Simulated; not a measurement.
A set of related cells and their volume per atom.

Cell A: LaOF (R-3m), 6 atoms in the cell; this is a cell whose start was taken from, or built on, an entry of a structure database, and that this text hasn't matched to a measured one, k-point mesh 10×10×10 on the run's own vectors.
```yaml
crystal:
  lattice:
    - [-2.03289, 3.52107, 0.00000]
    - [-4.06578, 0.00000, 0.00000]
    - [-2.03289, 1.17369, 6.79199]
  atoms:
    - { symbol: La, position: [0.74126, 0.74126, 0.77623] }
    - { symbol: La, position: [0.25874, 0.25874, 0.22377] }
    - { symbol: O, position: [0.62335, 0.62335, 0.12994] }
    - { symbol: O, position: [0.37665, 0.37665, 0.87006] }
    - { symbol: F, position: [0.87127, 0.87127, 0.38619] }
    - { symbol: F, position: [0.12873, 0.12873, 0.61381] }
```

Cell B: LaOF (P4/nmm), 6 atoms in the cell; this is a cell whose start was taken from, or built on, an entry of a structure database, and that this text hasn't matched to a measured one, k-point mesh 8×8×6 on the run's own vectors.
```xyz
6
Lattice="4.0952 0.0000 0.0000 0.0000 4.0952 0.0000 0.0000 0.0000 5.8637" Properties=species:S:1:pos:R:3 pbc="T T T"
La     2.0476     0.0000     4.1877
La     0.0000     2.0476     1.6760
O      0.0000     0.0000     2.9318
O      2.0476     2.0476     2.9318
F      2.0476     2.0476     0.0000
F      0.0000     0.0000     0.0000
```

Plane-wave PAW calculations with the program, its PAW set soft_1. Each column's cells are at rest at that level. The structures are the rest points that the relaxations reached, not proven lowest. The meshes named are those of the closing points.

Values (Å³):

```
cell    PBE
----  -----
A     16.21
B     16.39
```

With PBE the value of B exceeds that of A by 0.18 Å³.
